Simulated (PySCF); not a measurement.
Isomers of C3H4FN, mass 73.033 u with the commonest isotopes. Computed with PySCF 2.14.0, PBE0-D3(BJ)/def2-SVP geometry optimisation, gas phase. One conformer each, none proved a minimum here; rigid rotors.

**Question.** Order these by rotational constant B, smallest first.
A. `[H]/[N:1]=[CH:2]\[CH:3]=[CH:4]\[F:5]` with N1–C2–C3–C4 180°
B. `[CH2:1]=[N:2][C:3](=[CH2:4])[F:5]` with C1–N2–C3–C4 179°
C. `[CH2:1]=[N:2]/[CH:3]=[CH:4]\[F:5]` with C1–N2–C3–C4 180°
D. `[H]/[N:1]=[CH:2]/[CH:3]=[CH:4]\[F:5]` with N1–C2–C3–C4 -179°
E. `C[C@@H](F)C#N`
F. `[F:1][CH2:2][C@H:3]1[CH:4]=[N:5]1` with F1–C2–C3–C4 80°
G. `[N:1]#[C:2][CH2:3][CH2:4][F:5]` with C2–C3–C4–F5 180°

**Answer.** A (2190 MHz), G (2283 MHz), D (2802 MHz), C (2917 MHz), F (3348 MHz), E (4009 MHz), B (4719 MHz).

**Question.** Order these by rotational constant C, smallest first.
A. `[CH2:1]=[N:2]/[CH:3]=[CH:4]\[F:5]` with C1–N2–C3–C4 180°
B. `[CH2:1]=[N:2][C:3](=[CH2:4])[F:5]` with C1–N2–C3–C4 179°
C. `C[C@@H](F)C#N`
D. `[N:1]#[C:2][CH2:3][CH2:4][F:5]` with C2–C3–C4–F5 180°
E. `[H]/[N:1]=[CH:2]/[CH:3]=[CH:4]\[F:5]` with N1–C2–C3–C4 -179°
F. `[H]/[N:1]=[CH:2]\[CH:3]=[CH:4]\[F:5]` with N1–C2–C3–C4 180°
G. `[F:1][CH2:2][C@H:3]1[CH:4]=[N:5]1` with F1–C2–C3–C4 80°

**Answer.** F (2069 MHz), D (2168 MHz), E (2430 MHz), A (2537 MHz), C (2983 MHz), G (3059 MHz), B (3241 MHz).

**Question.** Order these by dipole moment, largest first.
A. `[F:1][CH2:2][C@H:3]1[CH:4]=[N:5]1` with F1–C2–C3–C4 80°
B. `[H]/[N:1]=[CH:2]/[CH:3]=[CH:4]\[F:5]` with N1–C2–C3–C4 -179°
C. `[CH2:1]=[N:2]/[CH:3]=[CH:4]\[F:5]` with C1–N2–C3–C4 180°
D. `[CH2:1]=[N:2][C:3](=[CH2:4])[F:5]` with C1–N2–C3–C4 179°
E. `[N:1]#[C:2][CH2:3][CH2:4][F:5]` with C2–C3–C4–F5 180°
F. `C[C@@H](F)C#N`
G. `[H]/[N:1]=[CH:2]\[CH:3]=[CH:4]\[F:5]` with N1–C2–C3–C4 180°

**Answer.** F (3.49 D), C (2.48 D), E (2.09 D), G (1.61 D), B (1.18 D), A (0.88 D), D (0.58 D).

| SMILES | point group | Ia (u·Å²) | Ib (u·Å²) | Ic (u·Å²) | κ | μa (D) | μb (D) | μc (D) |
| --- | --- | --- | --- | --- | --- | --- | --- | --- |
| N#CCCF | Cs | 18.11 | 221.36 | 233.08 | -0.99 | 2.00 | 0.59 | 0.01 |
| C=N/C=C\F | Cs | 25.93 | 173.24 | 199.17 | -0.96 | 0.99 | 2.27 | 0.00 |
| [H]/N=C\C=C\F | Cs | 13.51 | 230.79 | 244.30 | -0.99 | 1.61 | 0.01 | 0.00 |
| [H]/N=C/C=C\F | Cs | 27.67 | 180.35 | 208.02 | -0.95 | 1.15 | 0.25 | 0.02 |
| C=N/C=C/F | Cs | 12.83 | 217.77 | 230.60 | -0.99 | 1.00 | 0.69 | 0.00 |
| C[C@@H](F)C#N | C1 | 56.95 | 126.05 | 169.43 | -0.65 | 2.82 | 1.68 | 1.18 |
| FC[C@H]1C=N1 | C1 | 31.38 | 150.94 | 165.19 | -0.96 | 0.36 | 0.78 | 0.21 |
| C=NC(=C)F | Cs | 48.82 | 107.09 | 155.91 | -0.58 | 0.52 | 0.25 | 0.02 |

Timing: 8 timed runs behind this (PBE0-D3(BJ)/def2-SVP geometry optimisation; inputs of 9 atoms) took 7.3 to 20 s of wall time each (median 13 s), on one thread (processor not recorded).
